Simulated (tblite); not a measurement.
Compound: C5H6F (doublet state).
Geometry (GFN2-xTB, Å), atoms numbered from 1 in this order:
```
atom  x, y, z in Å
C1    -1.4894   -0.7146    0.7923
C2    -0.7087    0.2963   -0.0386
F3    -1.2666    0.3623   -1.3136
C4     0.7063   -0.0611   -0.1405
C5     1.7808   -0.7612   -0.0373
C6     2.0692    0.5316   -0.7024
H7    -2.5412   -0.4408    0.8117
H8    -1.3865   -1.7036    0.3535
H9    -1.0996   -0.7315    1.8055
H10   -0.8129    1.3140    0.3705
H11    2.5326    1.3423   -0.1534
H12    2.2172    0.5656   -1.7738
```

Level: GFN2-xTB in tblite, geometry and Hessian alike; calculated harmonic values, unscaled, isolated species. Errors from tens to a few hundred cm⁻¹ against measured bands are possible. One conformer, not necessarily the lowest. Open shells enter through the occupations alone, without spin polarisation, and single modes of such species can be off by tens of per cent.

Harmonic wavenumbers (cm⁻¹): 45.7, 148.2, 171.8, 214.8, 329.7, 460.6, 517.7, 686.2, 719.5, 859.2, 930.2, 963.1, 1013.0, 1036.2, 1075.6, 1111.2, 1143.1, 1260.5, 1272.2, 1390.9, 1449.4, 1466.5, 1476.7, 1915.8, 2857.2, 3028.9, 3043.7, 3049.1, 3056.6, 3062.4.

A = 6924, B = 2617, C = 2084 MHz; mass 85.045 u (most abundant isotopes); point group C1, symmetry number 1; spin multiplicity 2.

Q: Zero-point energy?

A: ½Σν̃ = 19878 cm⁻¹ = 56.83 kcal/mol.

Q: Give the ideal-gas entropy at 400 K and 1 bar in the rigid-rotor, harmonic-oscillator model (classical rotation).

A: Translation 40.72, rotation 27.42, vibration 22.09, spin (R ln 2) 1.38: S = 91.6 cal/(mol K).

Q: And Cp and H(400 K) − H(0)?

A: Cp = 30.98 cal/(mol K), of which vibrations give 23.04 (their classical limit is 30 R = 59.6); H(400 K) − H(0) = 7.77 kcal/mol without the zero-point energy, 4.59 from vibrations.

Q: What must be added to the electronic energy to get the Gibbs energy at 400 K and 1 bar?

A: ZPE + [H(400 K) − H(0)] − T·S = 56.83 + 7.77 − 36.64 = 27.96 kcal/mol.

Q: How do the functions run with temperature in this model?

A: 
```csv
T (K),S (cal/(mol K)),Cp (cal/(mol K)),H − H(0) (kcal/mol),G − H(0) (kcal/mol),ln q(vib)
50,54.8,10.7,0.46,-2.29,0.34
100,63.3,14.0,1.08,-5.25,1.00
298.15,83.4,25.0,4.91,-19.96,3.87
373.15,89.5,29.5,6.96,-26.44,4.95
500,99.1,36.1,11.13,-38.41,6.78
750,115.6,45.3,21.40,-65.31,10.32
1000,129.5,51.4,33.54,-96.00,13.66
```

q(vib) and H(0) count from the zero-point level.

Q: Blend soft modes into free rotors: weight 1/[1 + (100 cm⁻¹/ν̃)⁴] for the oscillator and the rest for a rotor with moment μB/(μ + B), μ = h/(8π²ν), B = 10⁻⁴⁴ kg m². What vibrational entropy results?

A: 20.38 cal/(mol K) in place of 22.09, which changes −T·S at 400 K by +0.68 kcal/mol.

Hindered rotation and anharmonicity are outside this model. Other conformers, if any are populated, would add a mixing term that is left out. The structure is chiral; the term R ln 2 for an equal mix with its mirror image is left out.

Cost: the GFN2-xTB harmonic vibrations run behind this (12 atoms in its input) took 0.17 s of wall time on one thread of Arm Neoverse V2. The host was shared with other jobs, which can slow a run.
